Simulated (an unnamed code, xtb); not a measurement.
# A geometry optimisation of C3HF− with r2SCAN-D4/def2-SVPD

The starting geometry of this gas-phase doublet has its atoms placed at random.

```xyz
5

C     0.1613   -0.2164    0.1841
C    -0.8708    0.8181   -1.4018
C     1.4467    0.3596    0.3250
F     0.9377   -0.6513   -0.6553
H     1.8120    0.2421   -0.6383
```

Problem. Guess where an optimisation with r2SCAN-D4/def2-SVPD ends from this start.

Solution. It ends as `FC1=[C][CH-]1`. Distances that change by over a tenth: C1–F4 (1.22 → 1.38 Å). Contacts that open: C3–F4 (1.50 → 2.61 Å). Contacts that close: C1–C2 (2.16 → 1.33 Å), C2–C3 (2.93 → 1.64 Å).

The energy falls by 12.46 eV over 22 steps:

| step | E − E(last) (eV) |
| --- | --- |
| 1 | 12.462 |
| 3 | 4.968 |
| 6 | 1.690 |
| 8 | 1.160 |
| 10 | 0.945 |
| 13 | 0.440 |
| 15 | 0.127 |
| 17 | 0.002 |
| 20 | 0.000 |
| 22 | 0.000 |

Final geometry (Å):

```yaml
atoms:
  - { symbol: C, position_ang: [0.3410, -0.3214, -0.5617] }
  - { symbol: C, position_ang: [-0.3377, 0.8202, -0.6462] }
  - { symbol: C, position_ang: [1.1027, 0.6088, 0.1068] }
  - { symbol: F, position_ang: [0.3180, -1.6577, -0.9245] }
  - { symbol: H, position_ang: [2.0629, 1.1023, -0.1609] }
```

From the same start GFN2-xTB ends elsewhere, at `[C-]#C[CH]F`.

From so rough a start the end depends on the optimiser's path, so another program may land elsewhere. No frequencies were run, so the end isn't proven a minimum. Open shells are spin-unrestricted. Run with the unnamed code, 2.1 min on 2 threads of Arm Neoverse V1, with other jobs on the host.
